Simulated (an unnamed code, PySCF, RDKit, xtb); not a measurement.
# PHF2: from the formula to a structure, part 2 of 2

Only the formula PHF2 is given. Aim: find the structure of lowest free energy at 298.15 K, then its properties.

xtb, the unnamed code and PySCF; isolated molecules. Earlier steps stand in the parts before.

**13. Electronic excitations (TD-CAM-B3LYP/def2-SVPD)**

An in-house driver calls PySCF's response routines at TD-CAM-B3LYP/def2-SVPD; it has no typed input.

What it wrote:

```text
coarse grid: 4416 points
cycle   1  E = -541.2639660080  dE =  1.681e-01  |g| = 6.272e-01  |ddm| = 2.005e+00
cycle   2  E = -541.2183535952  dE =  4.561e-02  |g| = 8.596e-01  |ddm| = 1.072e+00
cycle   3  E = -541.3368545556  dE = -1.185e-01  |g| = 4.594e-02  |ddm| = 5.280e-01
cycle   4  E = -541.3372448997  dE = -3.903e-04  |g| = 6.831e-03  |ddm| = 6.384e-02
cycle   5  E = -541.3372615803  dE = -1.668e-05  |g| = 1.021e-03  |ddm| = 1.583e-02
cycle   6  E = -541.3372622303  dE = -6.501e-07  |g| = 3.334e-04  |ddm| = 2.797e-03
final grid: 40512 points
cycle   7  E = -541.3962313724  dE = -2.556e-06  |g| = 2.248e-03  |ddm| = 9.132e-03
cycle   8  E = -541.3962308163  dE =  5.561e-07  |g| = 2.954e-03  |ddm| = 2.914e-03
cycle   9  E = -541.3962321568  dE = -1.340e-06  |g| = 4.766e-05  |ddm| = 1.610e-03
cycle  10  E = -541.3962321574  dE = -6.108e-10  |g| = 1.628e-05  |ddm| = 1.262e-04
converged SCF energy = -541.3962321574

Static polarisability (au): isotropic 26.968, principal 24.742 27.526 28.637

Singlet excitations
state   eV       nm        f      main configurations
  1   5.9453    208.5   0.03224   H->L 0.98
  2   6.6908    185.3   0.08923   H->L+1 0.94
  3   7.9491    156.0   0.13865   H->L+2 0.96
  4   9.8534    125.8   0.06666   H->L+3 0.89
  5   9.9641    124.4   0.05331   H-1->L 0.79, H-2->L+1 0.14
  6  10.1761    121.8   0.00600   H-2->L 0.84
  7  10.3097    120.3   0.06892   H-1->L+1 0.88
  8  10.4434    118.7   0.06093   H->L+4 0.91

Triplet excitations (Tamm-Dancoff, eV): 4.6941 5.0084 7.4235
```

The roots found:

| excited state | energy (eV) | strength |
| --- | --- | --- |
| 1 | 5.945 | 0.0322 |
| 2 | 6.691 | 0.0892 |
| 3 | 7.949 | 0.1386 |
| 4 | 9.853 | 0.0667 |
| 5 | 9.964 | 0.0533 |
| 6 | 10.176 | 0.0060 |
| 7 | 10.310 | 0.0689 |
| 8 | 10.443 | 0.0609 |

**14. NMR shieldings (GIAO PBE0/pcSseg-1)**

An in-house driver calls PySCF's response routines at GIAO PBE0/pcSseg-1; it has no typed input.

What it wrote:

```text
coarse grid: 4416 points
cycle   1  E = -541.2196635397  dE =  2.294e-01  |g| = 6.708e-01  |ddm| = 1.823e+00
cycle   2  E = -541.1157633783  dE =  1.039e-01  |g| = 1.073e+00  |ddm| = 9.592e-01
cycle   3  E = -541.2924704711  dE = -1.767e-01  |g| = 3.256e-02  |ddm| = 5.725e-01
cycle   4  E = -541.2926319706  dE = -1.615e-04  |g| = 1.004e-02  |ddm| = 4.017e-02
cycle   5  E = -541.2926491910  dE = -1.722e-05  |g| = 1.376e-03  |ddm| = 1.277e-02
cycle   6  E = -541.2926497447  dE = -5.538e-07  |g| = 2.262e-04  |ddm| = 2.534e-03
final grid: 40512 points
cycle   7  E = -541.3217230369  dE = -1.142e-05  |g| = 1.024e-03  |ddm| = 9.367e-03
cycle   8  E = -541.3217231711  dE = -1.342e-07  |g| = 8.240e-04  |ddm| = 2.697e-03
cycle   9  E = -541.3217233053  dE = -1.342e-07  |g| = 2.453e-04  |ddm| = 1.001e-03
cycle  10  E = -541.3217233130  dE = -7.658e-09  |g| = 6.698e-05  |ddm| = 1.555e-04
cycle  11  E = -541.3217233136  dE = -6.332e-10  |g| = 8.697e-06  |ddm| = 5.182e-05
converged SCF energy = -541.3217233136

GIAO shielding tensors (ppm)
atom      isotropic    diamagn.    paramagn.     s11        s22        s33       span
  0 F      302.619     473.822    -171.203     84.205    267.763    555.891    471.686
  1 F      302.620     472.578    -169.958     84.205    267.763    555.892    471.687
  2 P       65.552     959.534    -893.983   -119.149     35.066    280.738    399.887
  3 H       22.942      27.517      -4.575     19.734     21.414     27.679      7.945
```

Isotropic shieldings, averaged over atoms that the bond graph makes equivalent (absolute, not shifts):

| atoms | shielding (ppm) |
| --- | --- |
| F1, F2 | 302.6 |
| P3 | 65.6 |
| H4 | 22.94 |

**15. The cation at the same geometry (PBE0/def2-TZVPD)**

Contents of input.yaml:

```yaml
crystal:
  periodic: [false, false, false]
  atoms:
    - {symbol: F, position_ang: [0.427004, 0.015498, 0.786878]}
    - {symbol: F, position_ang: [0.864101, 0.343166, -1.613486]}
    - {symbol: P, position_ang: [-0.149605, 0.856817, -0.465617]}
    - {symbol: H, position_ang: [-1.205320, -0.077011, -0.785335]}
basis:
  gaussian: {orbitals: def2-TZVPD}
total_charge: 1
magnetization: {spin_polarized: true, initial_magnetization: 1}
hamiltonian: {xc: pbe0}
```

Command:

```console
$ dft run input.yaml --threads 1 --pin off --max-ram 2610MiB --events-out events.jsonl --progress --plain --runs-dir runs
```

What it wrote:

```text
Warning: RAYON_NUM_THREADS=1 ignored (pool sized by the plan → 1); use --threads N
[... 2 set-up lines as earlier in the session ...]
  parameter a = 0.25
  parameter kappa = 0.804
  parameter beta = 0.06672455060314922
  exchange = (1 - a)*pbe_x(kappa = kappa, mu = beta*pi^2/3) + a*exact_x
  correlation = pbe_c(beta = beta)
737 factors; their error is unknown
mean field evaluation 1: about -14710.9949 eV, gradient 6.5e1 eV
mean field evaluation 2: about -14638.4171 eV, gradient 1.6e2 eV
mean field evaluation 4: about -14723.1701 eV, gradient 3.7e0 eV
mean field evaluation 8: about -14723.2660 eV, gradient 1.4e-1 eV
mean field evaluation 16: about -14723.2661 eV, gradient 2.8e-5 eV
mean field -14723.26605368 eV, -541.0700476845 hartree, gradient 2.8e-5 eV, S^2 0.756140; 0 other end points of the search recorded, 0 dependent functions left out
reference -14723.26608607 eV, -541.0700488749 hartree; 17, 16 occupied and 115, 116 virtual orbitals, 737 factors
Total energy: -14723.26608607 eV, -541.0700488749 hartree
```

Run time: 7.5 s. Hardware: 1 thread of Intel Xeon at 2.50GHz (Skylake/Cascade Lake), shared host.

Difference from the parent: 10.91 eV.

**16. The anion at the same geometry (PBE0/def2-TZVPD)**

Contents of input.yaml:

```yaml
crystal:
  periodic: [false, false, false]
  atoms:
    - symbol: F
      position_ang: [0.427004, 0.015498, 0.786878]
    - symbol: F
      position_ang: [0.864101, 0.343166, -1.613486]
    - symbol: P
      position_ang: [-0.149605, 0.856817, -0.465617]
    - symbol: H
      position_ang: [-1.205320, -0.077011, -0.785335]
basis:
  gaussian:
    orbitals: def2-TZVPD
total_charge: -1
magnetization:
  spin_polarized: true
  initial_magnetization: 1
hamiltonian:
  xc: pbe0
scf:
  lower_state_search: "off"
```

Command:

```console
$ dft run input.yaml --threads 1 --pin off --max-ram 2610MiB --events-out events.jsonl --progress --plain --runs-dir runs
```

What it wrote (excerpt; [...] marks lines left out):

```text
Warning: RAYON_NUM_THREADS=1 ignored (pool sized by the plan → 1); use --threads N
[... 2 set-up lines as earlier in the session ...]
[...]
737 factors; their error is unknown
[...]
mean field -14733.16611486 eV, -541.4338682226 hartree, gradient 1.4e-6 eV, S^2 0.754489; 0 other end points of the search recorded, 0 dependent functions left out
reference -14733.16614335 eV, -541.4338692694 hartree; 18, 17 occupied and 114, 115 virtual orbitals, 737 factors
Total energy: -14733.16614335 eV, -541.4338692694 hartree
Checks for a lower state left out: stability, starts, cluster_reference, orbital_swaps, neighbouring_geometries, increment
```

It took 15 s on 1 thread of Intel Xeon at 2.50GHz (Skylake/Cascade Lake), shared host.

Parent less the species with the added electron: -1.01 eV. The extra electron isn't bound at this geometry, so the number measures the basis, not the molecule.

**17. The triplet at the same geometry (PBE0/def2-TZVPD)**

Contents of input.yaml:

```yaml
crystal:
  periodic: [false, false, false]
  atoms:
    - {symbol: F, position_ang: [0.427004, 0.015498, 0.786878]}
    - {symbol: F, position_ang: [0.864101, 0.343166, -1.613486]}
    - {symbol: P, position_ang: [-0.149605, 0.856817, -0.465617]}
    - {symbol: H, position_ang: [-1.205320, -0.077011, -0.785335]}
basis:
  gaussian: {orbitals: def2-TZVPD}
magnetization: {spin_polarized: true, initial_magnetization: 2}
hamiltonian: {xc: pbe0}
```

Command:

```console
$ dft run input.yaml --threads 1 --pin off --max-ram 2610MiB --events-out events.jsonl --progress --plain --runs-dir runs
```

What it wrote (excerpt; [...] marks lines left out):

```text
Warning: RAYON_NUM_THREADS=1 ignored (pool sized by the plan → 1); use --threads N
[... 7 set-up lines as earlier in the session ...]
737 factors; their error is unknown
mean field evaluation 1: about -14727.5542 eV, gradient 2.7e1 eV
mean field evaluation 2: about -14723.5208 eV, gradient 4.6e1 eV
mean field evaluation 4: about -14729.6441 eV, gradient 6.2e-1 eV
mean field evaluation 8: about -14729.6941 eV, gradient 1.5e-1 eV
mean field evaluation 16: about -14729.6942 eV, gradient 8.7e-5 eV
mean field -14729.69423555 eV, -541.3062790110 hartree, gradient 7.1e-6 eV, S^2 2.003764; 1 other end points of the search recorded, 0 dependent functions left out
reference -14729.69427259 eV, -541.3062803724 hartree; 18, 16 occupied and 114, 116 virtual orbitals, 737 factors
Total energy: -14729.69427259 eV, -541.3062803724 hartree
```

Run time: 18 s. Hardware: 1 thread of Intel Xeon at 2.50GHz (Skylake/Cascade Lake), shared host.

It lies 4.48 eV above the singlet.

**18. Stability of the closed-shell solution (PBE0/def2-SVP)**

Contents of run.py:

```python
from pyscf import gto, dft

system = gto.M(
    atom=[
    ('F', (0.427004, 0.015498, 0.786878)),
    ('F', (0.864101, 0.343166, -1.613486)),
    ('P', (-0.149605, 0.856817, -0.465617)),
    ('H', (-1.205320, -0.077011, -0.785335)),
],
    basis='def2-svp',
    spin=0,
    max_memory=1860,
    verbose=3,
    charge=0,
)

mf = dft.RKS(system, xc='pbe0')
mf = mf.density_fit(auxbasis='def2-universal-jkfit')
mf.grids.level = 3
mf.max_cycle = 100
mf.kernel()
if not mf.converged:
    mf = mf.newton().run(mf.mo_coeff, mf.mo_occ)

e_final = mf.e_tot
print('Final energy', e_final)
mo_i, mo_e, stable_i, stable_e = mf.stability(internal=True, external=True, return_status=True)
print('stable: internal', stable_i, 'external', stable_e)
```

Command:

```console
$ OMP_NUM_THREADS=1 python run.py
```

What it wrote:

```text
converged SCF energy = -541.081882253637
Final energy -541.0818822536366
<class 'pyscf.df.df_jk.DFRKS'> wavefunction is stable in the internal stability analysis
<class 'pyscf.df.df_jk.DFRKS'> wavefunction is stable in the real -> complex stability analysis
<class 'pyscf.df.df_jk.DFRKS'> wavefunction is stable in the RHF/RKS -> UHF/UKS stability analysis
stable: internal True external True
```

**19. What came out**

The summary covers parts 1 to 2.

```
                                                     quantity                                                                   value
                                       lowest structure found                                                        FPF, singlet, Cs
                                                       funnel  11 starts, 3 minima at GFN2-xTB, 5 screening runs, 3 relaxed, 1 ranked
harmonic wavenumbers, lowest and highest (r2SCAN-D4/def2-SVP)                                                       342 and 2282 cm⁻¹
                          rotational constants, same geometry                                             0.7908, 0.2832, 0.2191 cm⁻¹
                              dipole moment (PBE0/def2-TZVPD)                                                                  1.45 D
                                HOMO energy (PBE0/def2-TZVPD)                                                                -8.21 eV
                                LUMO energy (PBE0/def2-TZVPD)                                                                -0.91 eV
                              HOMO–LUMO gap (PBE0/def2-TZVPD)                                                                 7.30 eV
                   lowest excitation (TD-CAM-B3LYP/def2-SVPD)                                                     5.95 eV (f = 0.032)
                 strongest of the states computed, same level                                                     7.95 eV (f = 0.139)
          lowest triplet excitation, same level, Tamm-Dancoff                                                                 4.69 eV
                                   vertical ionisation energy                                                                10.91 eV
                                   vertical electron affinity                      -1.01 eV (unbound: the value depends on the basis)
                                vertical triplet less singlet                                                                +4.48 eV
```

The lowest structure found is `FPF`. Only this structure reached the final ranking, so no rival was compared at the last level. Lowest found is not proven lowest: the search is finite, and each finalist counts with one conformer.
